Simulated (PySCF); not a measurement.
# Do core-level shifts follow atomic charges?

Compound: methyl propiolate, C4H4O2.
Structure used (GFN2-xTB), in Å, numbered top down from 1:
```
atom  x, y, z in Å
C1     2.8819    0.2884   -0.0649
C2     1.6920    0.3547    0.0710
C3     0.2681    0.5300    0.2361
O4    -0.2783    1.5994    0.3056
O5    -0.3570   -0.6513    0.2993
C6    -1.7660   -0.5880    0.4566
H7     3.9227    0.2081   -0.1840
H8    -2.2161   -0.0466   -0.3785
H9    -2.1164   -1.6163    0.4794
H10   -2.0220   -0.0736    1.3856
```

Binding energies: delta-SCF UKS SCAN, pcX-2 on the ionised atom, pcseg-1 elsewhere, spin-free X2C in PySCF 2.14.0. Charges: PBE0/pcSseg-1 ground-state density, for the ionised atom.

```csv
atom,environment,C 1s (eV),Mulliken (e),IAO (e),Hirshfeld (e),ESP (e)
C1,terminal alkyne carbon,291.17,-0.204,-0.164,-0.060,-0.128
C2,alkyne carbon,291.42,+0.272,-0.065,-0.050,-0.438
C6,methoxy carbon,292.79,-0.021,-0.216,-0.032,-0.167
C3,ester carbonyl carbon,295.34,+0.340,+0.512,+0.216,+1.051
```

Q: How well does each charge scheme correlate with the binding energies over these sites?

A: Hirshfeld: r = 0.96, slope 13.8 eV per e; ESP: r = 0.93, slope 2.7 eV per e; IAO: r = 0.87, slope 4.9 eV per e; Mulliken: r = 0.59, slope 4.5 eV per e. On 4 points no scheme stands out.

Q: The point-charge model writes a binding energy as kq + V + constant, with V the potential of the other atoms' charges at the site. What does it give with the Hirshfeld charges?

A: V = Σ 14.40 eV Å × q/r over all other atoms: +0.95 eV at C1, +0.45 eV at C2, +1.02 eV at C6, -3.76 eV at C3. Fitting binding energy − V to q gives k = 30.9 eV per e and leaves an rms residual of 0.26 eV, against 0.49 eV for the fit on q alone. The model has no term for differences in relaxation between sites.

The unrestricted hole states depart most from a pure doublet (⟨S²⟩ = 0.75; over 0.85 named) for C 1s of C2 (0.86), which makes this value less certain. The structure is a single GFN2-xTB conformer in the gas phase; no vibrational or solvent corrections.

Cost: of two timed runs behind this (inputs of 10 atoms), the shorter took 8.1 s of wall time and the longer 36 s, on one thread (processor not recorded). Of these: PBE0/pcSseg-1 NMR shielding, 8.1 s.
